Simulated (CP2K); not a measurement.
**AlH3O (AlH2(OH)): PM3**

Aim: the energy change on altering one bond length of AlH3O (AlH2(OH)) at PM3, from 2 runs. 

The calculation is run with CP2K 2026.2.

1 further run of the same task is left out (set aside as unsound or not needed).

**1. Starting point**

AlH3O: 5 atoms, total charge 0, spin state singlet. As SMILES, `[H][Al]([H])[OH]`. Geometry: a GFN2-xTB relaxation, a rough one for these elements and not checked as a minimum.

Bond lengths: Al1–O4 1.636 Å, Al1–H2 1.532 Å, Al1–H3 1.531 Å, O4–H5 0.949 Å. Angles: Al1–O4–H5 179.6°, H2–Al1–O4 120.0°, H3–Al1–O4 120.0°, H2–Al1–H3 120.0°.

**2. Energy and gradient at PM3**

mol.inp reads:

```
&GLOBAL
    PROJECT mol
    RUN_TYPE ENERGY_FORCE
    PRINT_LEVEL MEDIUM
&END

&FORCE_EVAL
    METHOD QUICKSTEP
    &DFT
        &QS
            METHOD PM3
            EPS_DEFAULT 1.0E-10
            &SE
                &COULOMB
                    CUTOFF [angstrom] 50
                    RC_RANGE [angstrom] 0
                &END
                &EXCHANGE
                    CUTOFF [angstrom] 50
                    RC_RANGE [angstrom] 0
                &END
            &END
        &END
        &POISSON
            PERIODIC NONE
            POISSON_SOLVER ANALYTIC
        &END
        ! self-consistent field
        &SCF
            SCF_GUESS ATOMIC
            EPS_SCF 1.0E-06
            MAX_SCF 30
            &OT
                MINIMIZER DIIS
                PRECONDITIONER FULL_ALL
            &END
            &OUTER_SCF
                EPS_SCF 1.0E-06
                MAX_SCF 8
            &END
        &END
        ! extra output
        &PRINT
            &MOMENTS
                PERIODIC F
                REFERENCE COM
                MAX_MOMENT 1
            &END
            &MO_CUBES
                NLUMO 1
                NHOMO -1
                WRITE_CUBE F
            &END
            &HIRSHFELD OFF
            &END
        &END
    &END
    ! atoms, cell and kinds
    &SUBSYS
        ! vacuum box
        &CELL
            ABC 18.8 19.5 16.7
            PERIODIC NONE
        &END
        &COORD
            Al     0.271770     0.451120    -0.109270
            H      1.798980     0.417230    -0.221380
            H     -0.481020     1.769010    -0.311810
            O     -0.555450    -0.920030     0.226660
            H     -1.034280    -1.717330     0.415800
        &END
        &TOPOLOGY
            &CENTER_COORDINATES
            &END
        &END
    &END
    &PRINT
        &FORCES ON
        &END
    &END
&END
```

Started as:

```bash
$ OMP_NUM_THREADS=1 cp2k.psmp mol.inp > mol.out
```

Log:

```text
CP2K| version string:                                       CP2K version 2026.2
[...]
 GLOBAL| Method name                                                        CP2K
[...]
 GLOBAL| Run type                                                   ENERGY_FORCE
[...]
                             - Atoms:                                          5
[...]
                             - Spherical basis functions:                     11
[...]
 Number of electrons:                                                         12
[...]
     1 OT DIIS     0.15E+00    0.0     0.34702370       -12.3950663497 -1.24E+01
[...]
    12 OT DIIS     0.15E+00    0.0     0.00000043       -14.2856260658 -6.31E-11
  *** SCF run converged in    12 steps ***
  Core-core repulsion energy [eV]:                            311.29247654359108
  Core Hamiltonian energy [eV]:                              -629.90862612905198
  Two-electron integral energy [eV]:                         -140.23100984719048
  Electronic energy [eV]:                                    -700.02413105264714
  Total energy [eV]:                                         -388.73165450905611
  Atomic reference energy [eV]:                               388.23473649286620
  Heat of formation [kcal/mol]:                               -11.45920258878998
[...]
 SE_DIPOLE| Moment [Debye]          0.72186931       1.20456872      -0.28509970
 SE_DIPOLE| Derivative [a.u.]       0.00000000       0.00000000       0.00000000
 *** WARNING in qs_scf_post_se.F:140 :: Printing of MO cube files not ***
 *** implemented for Semi-Empirical method.                           ***
 ENERGY| Total FORCE_EVAL ( QS ) energy [hartree]            -14.285626065851655
 FORCES| Atomic forces [hartree/bohr]
 FORCES|   Atom     x               y               z               |f|
 FORCES|      1  1.42227957E-02  2.32929963E-02 -5.81836355E-03   2.79052853E-02
 FORCES|      2  3.15848352E-03  3.55985286E-03 -9.16776559E-04   4.84655030E-03
 FORCES|      3  1.60753230E-03  4.56078777E-03 -9.94291235E-04   4.93695860E-03
 FORCES|      4 -3.39723618E-02 -5.62392914E-02  1.36210141E-02   6.71007547E-02
 FORCES|      5  1.49835503E-02  2.48256545E-02 -5.89158274E-03   2.95893671E-02
 FORCES| Sum    -5.55111512E-17 -2.77555756E-17  0.00000000E+00
 FORCES| Total atomic force                                       6.20633538E-17
[...]
```

Wall time 0.63 s (1 thread of Arm Neoverse V1, shared host).

**3. The distorted shape, same level**

calc.inp reads:

```
&global
 project_name calc
 run_type ENERGY_FORCE
 print_level MEDIUM
&end global

&force_eval
 method QS
 &dft
  &qs
   method PM3
   eps_default 1.0E-10
   &se
    &coulomb
     cutoff [angstrom] 50
     rc_range [angstrom] 0
    &end coulomb
    &exchange
     cutoff [angstrom] 50
     rc_range [angstrom] 0
    &end exchange
   &end se
  &end qs
  &poisson
   periodic NONE
   poisson_solver ANALYTIC
  &end poisson
  &scf
   scf_guess ATOMIC
   eps_scf 1.0E-06
   max_scf 30
   &ot
    minimizer DIIS
    preconditioner FULL_ALL
   &end ot
   &outer_scf
    eps_scf 1.0E-06
    max_scf 8
   &end outer_scf
  &end scf
  &print
   &moments
    periodic F
    reference COM
    max_moment 1
   &end moments
   &mo_cubes
    nlumo 1
    nhomo -1
    write_cube F
   &end mo_cubes
   &hirshfeld OFF
   &end hirshfeld
  &end print
 &end dft
 &subsys
  &cell
   abc 19.3 20.3 16.9
   periodic NONE
  &end cell
  &coord
   Al     0.768081     1.273775    -0.310819
   H      2.295291     1.239885    -0.422929
   H      0.015291     2.591665    -0.513359
   O     -0.555450    -0.920030     0.226660
   H     -1.034280    -1.717330     0.415800
  &end coord
  &topology
   &center_coordinates
   &end center_coordinates
  &end topology
 &end subsys
 &print
  &forces ON
  &end forces
 &end print
&end force_eval
```

Started as:

```bash
$ OMP_NUM_THREADS=1 cp2k.psmp calc.inp > calc.out
```

Log:

```text
CP2K| version string:                                       CP2K version 2026.2
[...]
 GLOBAL| Method name                                                        CP2K
[...]
 GLOBAL| Run type                                                   ENERGY_FORCE
[...]
                             - Atoms:                                          5
[...]
                             - Spherical basis functions:                     11
[...]
 Number of electrons:                                                         12
[...]
     1 OT DIIS     0.15E+00    0.0     0.30797851       -12.5169892187 -1.25E+01
[...]
    14 OT DIIS     0.15E+00    0.0     0.00000064       -14.1286763858 -2.29E-11
  *** SCF run converged in    14 steps ***
  Core-core repulsion energy [eV]:                            261.99857599998762
  Core Hamiltonian energy [eV]:                              -632.89616034478740
  Two-electron integral energy [eV]:                          -27.12650434593705
  Electronic energy [eV]:                                    -646.45941251775594
  Total energy [eV]:                                         -384.46083651776831
  Atomic reference energy [eV]:                               388.23473649286620
  Heat of formation [kcal/mol]:                                87.02820778377573
[...]
 SE_DIPOLE| Moment [Debye]         -1.63324350      -2.69678031       0.66362981
 SE_DIPOLE| Derivative [a.u.]       0.00000000       0.00000000       0.00000000
 *** WARNING in qs_scf_post_se.F:140 :: Printing of MO cube files not ***
 *** implemented for Semi-Empirical method.                           ***
 ENERGY| Total FORCE_EVAL ( QS ) energy [hartree]            -14.128676385763859
 FORCES| Atomic forces [hartree/bohr]
 FORCES|   Atom     x               y               z               |f|
 FORCES|      1 -4.88046717E-02 -8.13244180E-02  1.93089291E-02   9.67904525E-02
 FORCES|      2 -2.97949880E-03 -3.33062519E-03  9.79608392E-04   4.57494370E-03
 FORCES|      3 -1.62740840E-03 -4.08362201E-03  1.02331214E-03   4.51349029E-03
 FORCES|      4  4.05365444E-02  6.78069883E-02 -1.53099823E-02   8.04698369E-02
 FORCES|      5  1.28750345E-02  2.09316769E-02 -6.00186740E-03   2.52967196E-02
 FORCES| Sum     1.31838984E-16  8.32667268E-17 -1.73472348E-17
 FORCES| Total atomic force                                       1.56894207E-16
[...]
```

It took 0.63 s on 1 thread of Arm Neoverse V1, shared host.

**4. Summary of results**

Level: PM3.

```
                                                          quantity           value
                                         first shape: total energy    -14.28563 Eh
                                        first shape: dipole moment          1.43 D
            first shape: heat of formation at this unrelaxed shape  -11.5 kcal/mol
                             first shape: largest force on an atom      3.450 eV/Å
                                     distorted shape: total energy    -14.12868 Eh
                                    distorted shape: dipole moment          3.22 D
        distorted shape: heat of formation at this unrelaxed shape   87.0 kcal/mol
                         distorted shape: largest force on an atom      4.977 eV/Å
energy change with the Al1–O4 bond stretched from 1.636 to 2.618 Å        4.271 eV
```

With the Al1–O4 bond stretched from 1.636 to 2.618 Å the energy rises by 4.27 eV (412 kJ/mol). The first shape isn't relaxed at this level, so the change isn't measured from a minimum. The largest force (first shape) is 3.45 eV/Å: the shape isn't a stationary point for this species at this level.
